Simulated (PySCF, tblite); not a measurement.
# C4H10S: protonation, part 2 of 2

tblite 0.8.0 and PySCF 2.14.0. Atoms count from 0.

## 11. Single point (C4H11S+): wB97X-D3(BJ)/def2-TZVP

Geometry: PBE0-D3(BJ)/def2-SVP.

What the job is given:

```
{"job": {"kind": "sp", "xc": "wB97X", "basis": "def2-TZVP", "d3": "d3bj", "grid": 2}, "charge": 1, "multiplicity": 1}
C     -1.137039     0.654226    -1.041225
C     -0.081259     0.354238     0.022013
C     -0.680527    -0.316250     1.252496
C      1.000969    -0.493581    -0.638503
S      2.303243    -0.963770     0.583774
H     -1.639612    -0.267052    -1.374703
H     -1.904722     1.319622    -0.621746
H     -0.707348     1.154694    -1.921500
H      0.379854     1.313839     0.320885
H     -1.136680    -1.285967     0.997001
H      0.056042    -0.487721     2.055973
H     -1.468273     0.317831     1.682307
H      1.500537     0.013131    -1.475674
H      0.615021    -1.470353    -0.973625
H      2.793560     0.270365     0.879178
H      3.324713    -1.279491    -0.256465
```

The program printed:

```text
coarse grid: 12792 points
cycle   1  E = -557.1012943198  dE =  7.999e-01  |g| = 3.848e-01  |ddm| = 2.617e+00
cycle   2  E = -557.1437841409  dE = -4.249e-02  |g| = 2.102e-01  |ddm| = 6.423e-01
cycle   3  E = -557.1534704052  dE = -9.686e-03  |g| = 4.425e-02  |ddm| = 1.736e-01
cycle   4  E = -557.1539990947  dE = -5.287e-04  |g| = 1.564e-02  |ddm| = 6.554e-02
cycle   5  E = -557.1540607691  dE = -6.167e-05  |g| = 3.379e-03  |ddm| = 1.739e-02
cycle   6  E = -557.1540650376  dE = -4.269e-06  |g| = 1.225e-03  |ddm| = 5.990e-03
final grid: 115672 points
cycle   7  E = -557.1442419605  dE = -4.740e-05  |g| = 3.787e-03  |ddm| = 3.130e-02
cycle   8  E = -557.1442437538  dE = -1.793e-06  |g| = 2.822e-03  |ddm| = 4.700e-03
cycle   9  E = -557.1442454840  dE = -1.730e-06  |g| = 2.501e-04  |ddm| = 2.100e-03
cycle  10  E = -557.1442455078  dE = -2.386e-08  |g| = 1.390e-04  |ddm| = 5.124e-04
cycle  11  E = -557.1442455132  dE = -5.380e-09  |g| = 2.488e-05  |ddm| = 1.396e-04
converged SCF energy = -557.1442455132
```

It took 13 s on 1 thread of Arm Neoverse V1, shared host; peak memory 0.76 GiB.

## 12. Single point (C4H10S): wB97X-D3(BJ)/def2-TZVP in benzonitrile

Geometry: PBE0-D3(BJ)/def2-SVP.

What the job is given:

```
{"job": {"kind": "sp", "xc": "wB97X", "basis": "def2-TZVP", "d3": "d3bj", "grid": 2, "solvent": "benzonitrile"}, "charge": 0, "multiplicity": 1}
C     -1.080953     0.669579    -1.044867
C     -0.078606     0.331087     0.054398
C     -0.760401    -0.316319     1.251831
C      1.036887    -0.543205    -0.518137
S      2.405952    -0.925407     0.617974
H     -1.565514    -0.243355    -1.429430
H     -1.875044     1.331196    -0.666209
H     -0.597922     1.176073    -1.895214
H      0.387864     1.275534     0.392555
H     -1.279931    -1.241424     0.950008
H     -0.027325    -0.579375     2.028309
H     -1.509322     0.358266     1.693885
H      1.449541    -0.094418    -1.435005
H      0.635229    -1.530111    -0.803639
H      2.848149     0.343717     0.755152
```

The program printed:

```text
final grid: 110304 points
cycle   1  E = -556.8303043133  dE = -6.054e-04  |g| = 1.258e-02  |ddm| = 1.295e-01
cycle   2  E = -556.8303750863  dE = -7.077e-05  |g| = 7.109e-03  |ddm| = 4.805e-02
cycle   3  E = -556.8303899223  dE = -1.484e-05  |g| = 2.457e-03  |ddm| = 1.286e-02
cycle   4  E = -556.8303938350  dE = -3.913e-06  |g| = 7.213e-04  |ddm| = 1.238e-02
cycle   5  E = -556.8303941003  dE = -2.652e-07  |g| = 1.856e-04  |ddm| = 2.973e-03
cycle   6  E = -556.8303941141  dE = -1.381e-08  |g| = 4.017e-05  |ddm| = 5.482e-04
cycle   7  E = -556.8303941152  dE = -1.179e-09  |g| = 1.505e-05  |ddm| = 1.885e-04
converged SCF energy = -556.8303941152
```

It took 13 s on 1 thread of Arm Neoverse V1, shared host; peak memory 0.84 GiB.

## 13. Single point (C4H11S+): wB97X-D3(BJ)/def2-TZVP in benzonitrile

Geometry: PBE0-D3(BJ)/def2-SVP.

What the job is given:

```
{"job": {"kind": "sp", "xc": "wB97X", "basis": "def2-TZVP", "d3": "d3bj", "grid": 2, "solvent": "benzonitrile"}, "charge": 1, "multiplicity": 1}
C     -1.137039     0.654226    -1.041225
C     -0.081259     0.354238     0.022013
C     -0.680527    -0.316250     1.252496
C      1.000969    -0.493581    -0.638503
S      2.303243    -0.963770     0.583774
H     -1.639612    -0.267052    -1.374703
H     -1.904722     1.319622    -0.621746
H     -0.707348     1.154694    -1.921500
H      0.379854     1.313839     0.320885
H     -1.136680    -1.285967     0.997001
H      0.056042    -0.487721     2.055973
H     -1.468273     0.317831     1.682307
H      1.500537     0.013131    -1.475674
H      0.615021    -1.470353    -0.973625
H      2.793560     0.270365     0.879178
H      3.324713    -1.279491    -0.256465
```

The program printed:

```text
final grid: 115672 points
cycle   1  E = -557.2405410179  dE = -2.535e-03  |g| = 2.038e-02  |ddm| = 2.423e-01
cycle   2  E = -557.2407778282  dE = -2.368e-04  |g| = 9.266e-03  |ddm| = 7.029e-02
cycle   3  E = -557.2408112659  dE = -3.344e-05  |g| = 4.272e-03  |ddm| = 2.014e-02
cycle   4  E = -557.2408206332  dE = -9.367e-06  |g| = 1.067e-03  |ddm| = 1.239e-02
cycle   5  E = -557.2408211109  dE = -4.776e-07  |g| = 2.069e-04  |ddm| = 2.654e-03
cycle   6  E = -557.2408211304  dE = -1.951e-08  |g| = 8.765e-05  |ddm| = 6.230e-04
cycle   7  E = -557.2408211335  dE = -3.154e-09  |g| = 1.668e-05  |ddm| = 2.811e-04
converged SCF energy = -557.2408211335
```

Wall time 14 s (1 thread of Arm Neoverse V1, shared host); peak memory 0.88 GiB.

## 14. Protonation: wB97X-D3(BJ)/def2-TZVP

This step combines the energies above: geometries from PBE0-D3(BJ)/def2-SVP, zero-point and thermal terms from PBE0-D3(BJ)/def2-SVP.

What the job is given:

```
{"job": {"kind": "pa", "geom": {"xc": "PBE0", "basis": "def2-SVP", "d3": "d3bj", "grid": 1}, "hess": 1, "level": {"xc": "wB97X", "basis": "def2-TZVP", "d3": "d3bj", "solvents": ["benzonitrile"]}}, "charge": 0, "multiplicity": 1}
C     -1.080953     0.669579    -1.044867
C     -0.078606     0.331087     0.054398
C     -0.760401    -0.316319     1.251831
C      1.036887    -0.543205    -0.518137
S      2.405952    -0.925407     0.617974
H     -1.565514    -0.243355    -1.429430
H     -1.875044     1.331196    -0.666209
H     -0.597922     1.176073    -1.895214
H      0.387864     1.275534     0.392555
H     -1.279931    -1.241424     0.950008
H     -0.027325    -0.579375     2.028309
H     -1.509322     0.358266     1.693885
H      1.449541    -0.094418    -1.435005
H      0.635229    -1.530111    -0.803639
H      2.848149     0.343717     0.755152
```

Output (the driver's rows laid out field by field):

```text
protonation site by site, wB97X-D3(BJ)/def2-TZVP // PBE0-D3(BJ)/def2-SVP

row 1
  formula                 C4H11S
  charge                  1
  multiplicity            1
  smiles                  CC(C)C[SH2+]
  kept                    yes
  pieces                  1
  point_group             C1
  atom                    4
  element                 S
  electronic              836.77
  enthalpy                815.31
  free_energy             784.66
  solution                benzonitrile 1025.47
  share_gas               1.0
  share_solution          benzonitrile 1.0
```

It took 14 min on 1 thread of Arm Neoverse V1, shared host; peak memory 0.88 GiB.

Energy given off on adding a proton (kJ/mol, gas phase, 298 K for the thermal columns):

| site | product | electronic | enthalpy | free energy |
| --- | --- | --- | --- | --- |
| S4 | CC(C)C[SH2+] | 836.8 | 815.3 | 784.7 |

Free energies in a continuum (kJ/mol, same sign; the bare proton is left unsolvated, so these are no solution acidities or basicities): benzonitrile: S4 1025.5.

## 15. Results

This closing draws on all 2 parts.

```
                                          quantity                  value
         strongest single infrared mode (GFN2-xTB)  2431 cm⁻¹, 134 km/mol
                      zero-point energy (GFN2-xTB)          81.0 kcal/mol
                                       point group                     C1
              rotational constants (main isotopes)   7.39, 2.11, 1.78 GHz
proton affinity (−ΔH), S4 (wB97X-D3(BJ)/def2-TZVP)           815.3 kJ/mol
```

In words: All 39 modes are real, so the xTB geometry is a minimum. The strongest single mode, at 2431 cm⁻¹, moves mainly H14. GFN2-xTB is a fitted tight-binding method: band positions and strengths are rough. Its intensities can rank the bands wrongly. Over 3 steps the energy fell by 0.047 eV; of the close pairs, S4–H14 changed most, 1.332 to 1.351 Å (PBE0/def2-SVP). The proton affinity (−ΔH) at S4 is 815.3 kJ/mol at wB97X-D3(BJ)/def2-TZVP; zero-point and thermal terms move it by -21.5 kJ/mol from the electronic value.
